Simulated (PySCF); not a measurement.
# beta-butyrolactone (C4H6O2): runs on many settings, part 2 of 2

PySCF 2.14.0. Atoms count from 0.

### Step 5. TDDFT and polarisability: BLYP/3-21G

What the job is given:

```
{"job": {"kind": "uv", "xc": "BLYP", "basis": "3-21G", "nstates": 1, "ntriplets": 2, "tda": true, "grid": 3}, "charge": 0, "multiplicity": 1}
C      1.430600     0.361761    -0.499756
C      0.381297    -0.351964     0.324366
C     -0.927694     0.409162     0.592302
C     -1.533171    -0.703845    -0.243736
O     -2.618582    -0.995887    -0.626327
O     -0.353868    -1.338627    -0.443238
H      1.882168     1.153289     0.092757
H      2.202789    -0.338395    -0.806708
H      0.979256     0.792663    -1.390167
H      0.822630    -0.829181     1.203691
H     -0.995409     1.398473     0.147357
H     -1.268818     0.441865     1.623432
```

With the program's defaults for keys left out, this is: TDA BLYP/3-21G, vertical, gas phase, core orbitals frozen in the response.

What it wrote:

```text
coarse grid: 10240 points
cycle   1  E = -304.4052659261  dE =  8.554e-01  |g| = 1.042e+00  |ddm| = 3.532e+00
cycle   2  E = -303.3191518117  dE =  1.086e+00  |g| = 2.506e+00  |ddm| = 3.947e+00
cycle   3  E = -304.5183004083  dE = -1.199e+00  |g| = 6.937e-01  |ddm| = 3.411e+00
cycle   4  E = -304.6138656838  dE = -9.557e-02  |g| = 1.945e-01  |ddm| = 7.476e-01
cycle   5  E = -304.6193848639  dE = -5.519e-03  |g| = 8.427e-02  |ddm| = 2.369e-01
cycle   6  E = -304.6209670734  dE = -1.582e-03  |g| = 1.463e-02  |ddm| = 9.963e-02
cycle   7  E = -304.6210130116  dE = -4.594e-05  |g| = 3.902e-03  |ddm| = 1.740e-02
cycle   8  E = -304.6210172199  dE = -4.208e-06  |g| = 5.234e-04  |ddm| = 7.383e-03
final grid: 143488 points
cycle   9  E = -304.6711503536  dE = -1.654e-05  |g| = 5.776e-03  |ddm| = 2.225e-02
cycle  10  E = -304.6711361200  dE =  1.423e-05  |g| = 1.008e-02  |ddm| = 1.536e-02
cycle  11  E = -304.6711575990  dE = -2.148e-05  |g| = 1.756e-03  |ddm| = 1.078e-02
cycle  12  E = -304.6711581706  dE = -5.716e-07  |g| = 3.824e-04  |ddm| = 1.839e-03
cycle  13  E = -304.6711581947  dE = -2.409e-08  |g| = 2.307e-04  |ddm| = 5.861e-04
cycle  14  E = -304.6711582040  dE = -9.326e-09  |g| = 4.759e-05  |ddm| = 2.043e-04
cycle  15  E = -304.6711582046  dE = -5.464e-10  |g| = 5.489e-06  |ddm| = 5.313e-05
converged SCF energy = -304.6711582046

Static polarisability (au): isotropic 40.619, principal 32.828 36.089 52.941

Singlet excitations
state   eV       nm        f      main configurations
  1   5.8302    212.7   0.00174   H->L 1.00

Triplet excitations (Tamm-Dancoff, eV): 5.2651 5.7034
```

Wall time 5.1 s (1 thread of Arm Neoverse V2, shared host).

This run: HOMO -5.73 eV, LUMO -0.13 eV; lowest singlet 5.83 eV.

### Step 6. Spin-spin couplings: PBE0/3-21G

Same as in step 5 but for these lines:

```diff
@@ -1,2 +1,2 @@
-{"job": {"kind": "uv", "xc": "BLYP", "basis": "3-21G", "nstates": 1, "ntriplets": 2, "tda": true, "grid": 3}, "charge": 0, "multiplicity": 1}
+{"job": {"kind": "j", "xc": "PBE0", "basis": "3-21G", "scf": {"conv": 0.01, "max_cycle": 99}}, "charge": 0, "multiplicity": 1}
 C      1.430600     0.361761    -0.499756
```

Method: PBE0/3-21G indirect spin-spin coupling, non-relativistic, gas phase.

What it wrote:

```text
final grid: 99480 points
cycle   1  E = -304.2731336158  dE =  1.009e+00  |g| = 8.878e-01  |ddm| = 3.480e+00
cycle   2  E = -303.8721247282  dE =  4.010e-01  |g| = 1.715e+00  |ddm| = 2.490e+00
cycle   3  E = -304.4192244291  dE = -5.471e-01  |g| = 2.920e-01  |ddm| = 1.859e+00
cycle   4  E = -304.4351236402  dE = -1.590e-02  |g| = 7.881e-02  |ddm| = 3.036e-01
cycle   5  E = -304.4360841983  dE = -9.606e-04  |g| = 2.409e-02  |ddm| = 7.118e-02
converged SCF energy = -304.4360841983

Indirect spin-spin couplings (Hz)
  i      j    bonds     total        FC       PSO       DSO        SD
  0 C    1 C    1     32.222    32.517    -0.535     0.240         -
  0 C    2 C    2     -0.149    -0.067    -0.085     0.003         -
  0 C    3 C    3      1.409     1.398     0.046    -0.034         -
  0 C    5 O    2     -2.863    -2.854    -0.001    -0.008         -
  0 C    6 H    1     98.586    96.638     1.190     0.759         -
  0 C    7 H    1    101.463    99.601     1.105     0.757         -
  0 C    8 H    1    101.799    99.894     1.099     0.806         -
  0 C    9 H    2     -0.386    -0.295     0.062    -0.152         -
  0 C   10 H    3      2.772     2.694    -0.028     0.106         -
  0 C   11 H    3      1.787     2.002     0.140    -0.355         -
  1 C    2 C    1     28.225    27.742     0.215     0.268         -
  1 C    3 C    2     -7.859    -7.791    -0.174     0.106         -
  1 C    4 O    3     -0.434    -0.881     0.377     0.070         -
  1 C    5 O    1     16.422    18.383    -1.797    -0.164         -
  1 C    6 H    2     -1.326    -1.403     0.084    -0.007         -
  1 C    7 H    2     -5.300    -5.259    -0.017    -0.024         -
  1 C    8 H    2     -5.456    -5.387    -0.053    -0.016         -
  1 C    9 H    1    117.119   115.760     0.120     1.238         -
  1 C   10 H    2     -3.730    -3.768     0.122    -0.083         -
  1 C   11 H    2     -3.426    -3.416     0.092    -0.102         -
  2 C    3 C    1     33.903    34.017    -0.440     0.327         -
  2 C    4 O    2     -0.907    -1.707     0.759     0.041         -
  2 C    5 O    2     -4.410    -5.159     0.761    -0.012         -
  2 C    6 H    3      0.611     0.622     0.007    -0.018         -
  2 C    7 H    3      6.514     6.779     0.159    -0.424         -
  2 C    8 H    3      2.372     2.362    -0.069     0.080         -
  2 C    9 H    2     -1.313    -1.298     0.108    -0.123         -
  2 C   10 H    1    108.581   106.679     0.880     1.022         -
  2 C   11 H    1    107.926   106.040     0.894     0.992         -
  3 C    4 O    1     18.493     9.107     9.537    -0.151         -
  3 C    5 O    1     24.497    19.273     5.421    -0.196         -
  3 C    6 H    4     -0.553    -0.373     0.109    -0.288         -
  3 C    7 H    4     -0.704    -0.491     0.094    -0.307         -
  3 C    8 H    4     -0.198    -0.263    -0.039     0.104         -
  3 C    9 H    3      2.709     3.031    -0.048    -0.274         -
  3 C   10 H    2     -6.008    -6.155     0.074     0.074         -
  3 C   11 H    2     -5.960    -6.102     0.085     0.057         -
  4 O   10 H    3     -0.546    -0.783     0.093     0.145         -
  4 O   11 H    3     -0.559    -0.786     0.079     0.148         -
  5 O    6 H    3     -4.415    -4.637    -0.013     0.235         -
  5 O    7 H    3     -0.179    -0.012    -0.140    -0.028         -
  5 O    8 H    3     -0.917    -0.878     0.006    -0.046         -
  5 O    9 H    2     -5.594    -5.191    -0.431     0.028         -
  5 O   10 H    3      0.317    -0.116     0.209     0.224         -
  5 O   11 H    3      0.156    -0.266     0.196     0.226         -
  6 H    7 H    2    -14.634   -13.272     1.143    -2.505         -
  6 H    8 H    2    -14.241   -12.884     1.037    -2.393         -
  6 H    9 H    3      1.210     1.444     0.138    -0.371         -
  6 H   11 H    4     -0.679    -0.247     0.248    -0.679         -
  7 H    8 H    2    -13.997   -12.704     1.020    -2.314         -
  7 H    9 H    3      2.758     2.948     0.091    -0.281         -
  7 H   10 H    4     -0.879     0.034     0.637    -1.550         -
  7 H   11 H    4     -0.820     0.178     0.736    -1.733         -
  8 H    9 H    3      7.243     8.921     1.069    -2.746         -
  8 H   10 H    4      0.486    -0.241    -0.614     1.340         -
  8 H   11 H    4     -1.039    -0.125     0.646    -1.560         -
  9 H   10 H    3      1.374     2.762     0.887    -2.274         -
  9 H   11 H    3      4.320     4.242    -0.111     0.189         -
 10 H   11 H    2    -15.444   -14.414     1.123    -2.153         -
```

Wall time 3.3 s (1 thread of Arm Neoverse V2, shared host).

A normal end doesn't make this result sound: the SCF threshold of 0.01 Eh is far too loose. Its HOMO lies at -7.67 eV, against -8.08 eV in step 2 (PBE0/pcSseg-1), a different level, so the two don't compare directly.

### Step 7. Run by run: NMR shifts

Shifts (ppm) of some atoms, chosen among heavy atoms and hydrogens apart, with basis size and wall time:

```
             run     C3    C1    C2    H9   H10     O4     O5  functions   time
   PBE0/pcSseg-1  170.5  67.6  47.8  4.47  2.81  438.8  312.0        132  9.4 s
HCTH407/pcSseg-1  162.8  69.0  46.7  4.51  2.76  418.9  321.3        132   13 s
```

### Step 8. Comparing the runs: electronic excitations

Excitations and ground-state properties, with basis size and wall time:

```
           run  lowest singlet (eV)  brightest (eV)      f  gap (eV)  α (Å³)  μ (D)  functions   time
PBE0/def2-SVPD                 5.97            7.95  0.088      8.27    7.74   4.56        174   17 s
    BLYP/3-21G                 5.83            5.83  0.002      5.60    6.02   3.87         66  5.1 s
```

### Step 9. Outcome

This closing draws on all 2 parts.

| quantity | value |
| --- | --- |
| 13C shifts against TMS (PBE0/pcSseg-1) | 170.5, 67.6, 47.8, 23.3 ppm |
| 1H shifts against TMS (PBE0/pcSseg-1, means over atoms taken as alike) | 4.47, 3.42, 2.81, 1.49 ppm |
| 17O shifts against H2O (PBE0/pcSseg-1) | 438.8, 312.0 ppm |
| lowest singlet (PBE0/def2-SVPD) | 5.97 eV (208 nm), f = 0.000 |
| brightest single state of those computed | state 3, 7.95 eV, f = 0.088 |
| lowest triplet | 5.43 eV |
| range of the shift of O4 | 418.9 to 438.8 ppm |
| range of the lowest singlet | 5.83 to 5.97 eV |
| property runs in this session | 5, of which 0 failed and 1 gave unsound results |

In words: Single values in the summary come from the first sound run of each kind (PBE0/pcSseg-1; PBE0/def2-SVPD), which need not be the best level. H9 (hydrogen on an sp3 CH bonded to O) lies farthest downfield among hydrogen, at 4.47 ppm; its carbon carries O, hence the downfield position. At PBE0/pcSseg-1: The largest span, 578 ppm, is at O4, where the paramagnetic term is -500 ppm. The lowest singlet, at 5.97 eV, is HOMO→LUMO 0.97 and is dark; of the 6 states computed, the strongest absorption comes from state 3 at 7.95 eV. The lowest triplet lies 0.54 eV below the lowest singlet (triplets in Tamm-Dancoff, singlets in full TDDFT). In ppm, O4 moves most: its shift spreads over 19.9 ppm, from 418.9 (HCTH407/pcSseg-1) to 438.8 (PBE0/pcSseg-1). The lowest singlet runs from 5.83 eV (BLYP/3-21G) to 5.97 eV (PBE0/def2-SVPD), while the orbital gap spans 5.60 to 8.27 eV. Some runs use the Tamm-Dancoff approximation and others full TDDFT, which shifts states apart from functional and basis. The lowest state need not be the same one in every run. The runs solved for a few states only, so the brightest column depends on that window.
